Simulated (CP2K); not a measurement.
# C2H3F2 (1,1-difluoroethyl): IPEA1-xTB

What is the energy change on altering one bond length of C2H3F2 (1,1-difluoroethyl) at IPEA1-xTB? 

The results are computed with CP2K 2026.2.

1 further run of the same task is left out (set aside as unsound or not needed).

### 1 The structure to begin with

C2H3F2 has 7 atoms, charge 0, and is taken as a doublet. As SMILES, `C[C](F)F`. The coordinates come from a GFN2-xTB relaxation.

Bond lengths: C1–C2 1.478 Å, C2–F3 1.342 Å, C2–F4 1.342 Å, C1–H5 1.087 Å, C1–H6 1.087 Å, C1–H7 1.097 Å. Angles: C1–C2–F3 118.2°, C1–C2–F4 118.2°, F3–C2–F4 109.1°, C2–C1–H5 109.3°, C2–C1–H6 109.2°, C2–C1–H7 111.6°, H5–C1–H6 109.9°, H5–C1–H7 108.3°, H6–C1–H7 108.5°.

### 2 Energy and gradient at IPEA1-xTB

Input file molecule.inp:

```
&GLOBAL
  PROJECT_NAME molecule
  RUN_TYPE ENERGY_FORCE
  PRINT_LEVEL MEDIUM
&END

&FORCE_EVAL
  METHOD Quickstep
  &DFT
    MULTIPLICITY 2
    UKS T
    &QS
      METHOD XTB
      EPS_DEFAULT 1.0E-10
      &XTB
        GFN_TYPE TBLITE
        &TBLITE
          METHOD IPEA1
        &END
        CHECK_ATOMIC_CHARGES F
      &END
    &END
    # no periodic images
    &POISSON
      PERIODIC NONE
      POISSON_SOLVER ANALYTIC
    &END
    &SCF
      SCF_GUESS ATOMIC
      EPS_SCF 1.0E-07
      MAX_SCF 150
      ADDED_MOS 2
      &DIAGONALIZATION
        ALGORITHM STANDARD
      &END
      &MIXING
        METHOD DIRECT_P_MIXING
        ALPHA 0.4
      &END
      &SMEAR ON
        METHOD FERMI_DIRAC
        ELECTRONIC_TEMPERATURE [K] 300
      &END
    &END
    # extra output
    &PRINT
      &MOMENTS
        PERIODIC F
        REFERENCE COM
        MAX_MOMENT 1
      &END
      &MO ON
        ENERGIES T
        OCCUPATION_NUMBERS T
        NDIGITS 6
        &EACH
          QS_SCF 0
        &END
        ADD_LAST NUMERIC
      &END
      &HIRSHFELD OFF
      &END
    &END
  &END
  # structure
  &SUBSYS
    # box in angstrom
    &CELL
      ABC 10.6 11 9.6
      PERIODIC NONE
    &END
    &COORD
      C      5.002035     6.353830     5.070915
      C      5.354295     4.948980     5.363195
      F      4.518005     3.986270     4.946265
      F      6.618795     4.554710     5.150545
      H      5.683675     7.013730     5.601945
      H      3.981205     6.540730     5.393415
      H      5.074305     6.573290     3.998055
    &END
  &END
  &PRINT
    &FORCES ON
    &END
  &END
&END
```

Command:

```console
$ OMP_NUM_THREADS=1 cp2k.psmp -i molecule.inp > molecule.out 2>&1
```

What it wrote:

```text
CP2K| version string:                                       CP2K version 2026.2
[...]
 GLOBAL| Method name                                                        CP2K
[...]
 GLOBAL| Run type                                                   ENERGY_FORCE
[...]
                             - Atoms:                                          7
[...]
                             - Spherical basis functions:                     26
[...]
 Number of electrons:                                                         13
[...]
  *** SCF run converged in    16 steps ***
[...]
  Fermi energy:                                                -0.34627436121337
[...]
 TB_DIPOLE| Moment [Debye]         -0.55221066       1.98759400       0.15733951
 TB_DIPOLE| Derivative [a.u.]       0.00000000       0.00000000       0.00000000
[...]
 ENERGY| Total FORCE_EVAL ( QS ) energy [hartree]            -17.240355040145481
 FORCES| Atomic forces [hartree/bohr]
 FORCES|   Atom     x               y               z               |f|
 FORCES|      1  1.26818475E-03 -4.17834167E-03  1.53022366E-03   4.62692297E-03
 FORCES|      2  2.92712552E-03 -9.29514592E-03 -4.85851868E-03   1.08891232E-02
 FORCES|      3  1.80942465E-03  7.19051070E-03  1.96375243E-03   7.67031847E-03
 FORCES|      4 -5.38268618E-03  5.24911335E-03  1.29871635E-03   7.62975528E-03
 FORCES|      5  1.00340442E-03  1.87729871E-03  1.17105638E-03   2.42949458E-03
 FORCES|      6 -2.33339036E-03  1.17199515E-03  8.54382491E-04   2.74740836E-03
 FORCES|      7  7.07937197E-04 -2.01543032E-03 -1.95961263E-03   2.89883013E-03
 FORCES| Sum     1.53848288E-16  1.58727198E-16 -1.08420217E-16
 FORCES| Total atomic force                                       2.46208373E-16
[...]
```

Run time: 1.1 s. Hardware: 1 thread of AMD EPYC 7R43 (Zen 3), shared host; peak memory 0.18 GiB.

### 3 The distorted shape at the same level

Input file qs.inp:

```
&GLOBAL
  PROJECT qs
  RUN_TYPE ENERGY_FORCE
  PRINT_LEVEL MEDIUM
&END GLOBAL
&FORCE_EVAL
  METHOD QS
  &DFT
    CHARGE 0
    MULTIPLICITY 2
    UNRESTRICTED_KOHN_SHAM T
    &QS
      METHOD XTB
      EPS_DEFAULT 1.0E-10
      &XTB
        GFN_TYPE TBLITE
        &TBLITE
          METHOD IPEA1
        &END TBLITE
        CHECK_ATOMIC_CHARGES F
      &END XTB
    &END QS
    &POISSON
      PERIODIC NONE
      POISSON_SOLVER ANALYTIC
    &END POISSON
    &SCF
      SCF_GUESS ATOMIC
      EPS_SCF 1.0E-07
      MAX_SCF 150
      ADDED_MOS 2
      &DIAGONALIZATION
        ALGORITHM STANDARD
      &END DIAGONALIZATION
      &MIXING
        METHOD DIRECT_P_MIXING
        ALPHA 0.4
      &END MIXING
      &SMEAR ON
        METHOD FERMI_DIRAC
        ELECTRONIC_TEMPERATURE [K] 300
      &END SMEAR
    &END SCF
    &PRINT
      &MOMENTS
        PERIODIC F
        REFERENCE COM
        MAX_MOMENT 1
      &END MOMENTS
      &MO ON
        ENERGIES T
        OCCUPATION_NUMBERS T
        NDIGITS 6
        &EACH
          QS_SCF 0
        &END EACH
        ADD_LAST NUMERIC
      &END MO
      &HIRSHFELD OFF
      &END HIRSHFELD
    &END PRINT
  &END DFT
  &SUBSYS
    &CELL
      ABC [angstrom] 11.4 11 9.6
      PERIODIC NONE
    &END CELL
    &COORD
      C      5.022687     6.353830     5.070915
      C      5.374947     4.948980     5.363195
      F      4.538657     3.986270     4.946265
      F      7.398143     4.318149     5.022956
      H      5.704327     7.013730     5.601945
      H      4.001857     6.540730     5.393415
      H      5.094957     6.573290     3.998055
    &END COORD
  &END SUBSYS
  &PRINT
    &FORCES ON
    &END FORCES
  &END PRINT
&END FORCE_EVAL
```

Command:

```console
$ OMP_NUM_THREADS=1 cp2k.psmp qs.inp > qs.out
```

What it wrote:

```text
CP2K| version string:                                       CP2K version 2026.2
[...]
 GLOBAL| Method name                                                        CP2K
[...]
 GLOBAL| Run type                                                   ENERGY_FORCE
[...]
                             - Atoms:                                          7
[...]
                             - Spherical basis functions:                     26
[...]
 Number of electrons:                                                         13
[...]
  *** SCF run converged in    31 steps ***
[...]
  Fermi energy:                                                -0.42656681567606
[...]
 TB_DIPOLE| Moment [Debye]         -4.39497589       3.51778138       0.20586285
 TB_DIPOLE| Derivative [a.u.]       0.00000000       0.00000000       0.00000000
[...]
 ENERGY| Total FORCE_EVAL ( QS ) energy [hartree]            -17.103203432128083
 FORCES| Atomic forces [hartree/bohr]
 FORCES|   Atom     x               y               z               |f|
 FORCES|      1  2.37277124E-02 -2.56556823E-02  2.45758442E-03   3.50322436E-02
 FORCES|      2 -8.77679588E-03 -3.98882160E-02 -3.01784103E-02   5.07822643E-02
 FORCES|      3  5.30152291E-02  5.21780453E-02  1.91261152E-02   7.68047603E-02
 FORCES|      4 -6.36549568E-02  2.12818082E-02  5.82807593E-03   6.73708791E-02
 FORCES|      5  1.82387169E-03  1.74963193E-03  6.73805042E-04   2.61567067E-03
 FORCES|      6 -6.19968092E-03 -4.31089715E-03  1.63536253E-03   7.72620789E-03
 FORCES|      7  6.46203845E-05 -5.35468993E-03  4.57467188E-04   5.37458428E-03
 FORCES| Sum    -4.10912623E-17 -5.55111512E-17 -5.89263881E-17
 FORCES| Total atomic force                                       9.07871079E-17
[...]
```

Run time: 1.1 s. Hardware: 1 thread of AMD EPYC 7R43 (Zen 3), shared host; peak memory 0.19 GiB.

### 4 Outcome

At IPEA1-xTB:

| quantity | value |
| --- | --- |
| first shape: total energy | -17.24036 Eh |
| first shape: dipole moment (from atomic charges alone) | 2.07 D |
| first shape: HOMO energy (highest over α and β) | -9.75 eV |
| first shape: LUMO energy (lowest over α and β) | -9.10 eV |
| first shape: largest force on an atom | 0.560 eV/Å |
| distorted shape: total energy | -17.10320 Eh |
| distorted shape: dipole moment (from atomic charges alone) | 5.63 D |
| distorted shape: HOMO energy (highest over α and β) | -11.87 eV |
| distorted shape: LUMO energy (lowest over α and β) | -11.35 eV |
| distorted shape: largest force on an atom | 3.949 eV/Å |
| energy change with the C2–F4 bond stretched from 1.342 to 2.146 Å | 3.732 eV |

With the C2–F4 bond stretched from 1.342 to 2.146 Å the energy rises by 3.73 eV (360 kJ/mol). The first shape isn't relaxed at this level, so the change isn't measured from a minimum. The largest force (first shape) is 0.56 eV/Å: the shape isn't a stationary point for this species at this level. The dipole (first shape) comes from point charges on the atoms alone, without atomic dipoles, so it is partial. The dipole (distorted shape) comes from point charges on the atoms alone, without atomic dipoles, so it is partial.
